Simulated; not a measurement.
Species: C$_{2}$HF$_{3}$O, charge 0, multiplicity 1. SMILES: C(C(F)(F)F)=O
Coordinates optimised at B3LYP-D3(BJ)/def2-TZVP:
```
C
F 1 1.3265
F 1 1.3465 2 108.93
F 1 1.3465 2 108.93 3 -117.37
C 1 1.5438 2 112.79 3 121.32
O 5 1.1917 1 122.80 2 0.00
H 5 1.1053 6 124.13 1 -180.00
```
Charge 0, spin multiplicity 1.

Wanted: enthalpy of formation at 298 K, in kcal/mol. Terms: frozen cores in correlated levels; no dispersion term unless named; 6-311+G** with 5d; UHF or UKS for open shells; non-relativistic; no spin-orbit coupling. CBS(X,Y): correlation extrapolated as X^-3; Hartree-Fock from the larger set. The bracket is a focal-point correction in the basis named. Ab initio and DFT rows: single points at B3LYP-D3(BJ) geometries, with unscaled harmonic terms from B3LYP/6-31G* at its own minima, enthalpies of formation by atomisation with measured atoms.

```csv
species,coefficient,"E at B3LYP/6-311+G**, Eh","E at B3LYP/def2-TZVPD, Eh","H(298 K) - E, kcal/mol"
O=CC(F)(F)F,+1,-451.68822,-451.74862,24.99
C atom,-2,-37.85727,-37.85953,-
F atom,-3,-99.76058,-99.77110,-
H atom,-1,-0.50216,-0.50215,-
O atom,-1,-75.08988,-75.09698,-
```

The atoms take no thermal term, since their enthalpies of formation at 0 K are used: the result is the sum of coefficient times E, plus the molecule's thermal term, plus number times (enthalpy of formation minus H(298) - H(0)) over the atoms. Measured values of the atoms (G2/97 table in ASE), kcal/mol:

```tsv
atom	number	enthalpy of formation of the gas at 0 K	H(298) - H(0) of the element's standard state
C	2	169.98	0.25
F	3	18.47	1.05
H	1	51.63	1.01
O	1	58.99	1.04
```

Coupled cluster is a level with limits of its own, used here on species with T1 under 0.025 (0.045 for open shells) and stable references: RI-MP2/CBS(aug-cc-pVTZ,aug-cc-pVQZ)+[CCSD(T)-MP2]/aug-cc-pVTZ. Value to compare with, RI-MP2/CBS(aug-cc-pVTZ,aug-cc-pVQZ)+[CCSD(T)-MP2]/aug-cc-pVTZ: -185.9 kcal/mol. 1 Eh = 627.5095 kcal/mol.

Q: Compute it at each level from the table, and compare with RI-MP2/CBS(aug-cc-pVTZ,aug-cc-pVQZ)+[CCSD(T)-MP2]/aug-cc-pVTZ.

A: 
- B3LYP/6-311+G**: the sum of coefficient times E is -1.09990 Eh, or -690.20 kcal/mol; the thermal terms add 24.99; the atoms' measured terms add 500.29. Result: -164.9 kcal/mol. Its difference against RI-MP2/CBS(aug-cc-pVTZ,aug-cc-pVQZ)+[CCSD(T)-MP2]/aug-cc-pVTZ is 21.0 kcal/mol.
- B3LYP/def2-TZVPD: the sum of coefficient times E is -1.11713 Eh, or -701.01 kcal/mol; the thermal terms add 24.99; the atoms' measured terms add 500.29. Result: -175.7 kcal/mol. Its difference against RI-MP2/CBS(aug-cc-pVTZ,aug-cc-pVQZ)+[CCSD(T)-MP2]/aug-cc-pVTZ is 10.2 kcal/mol.
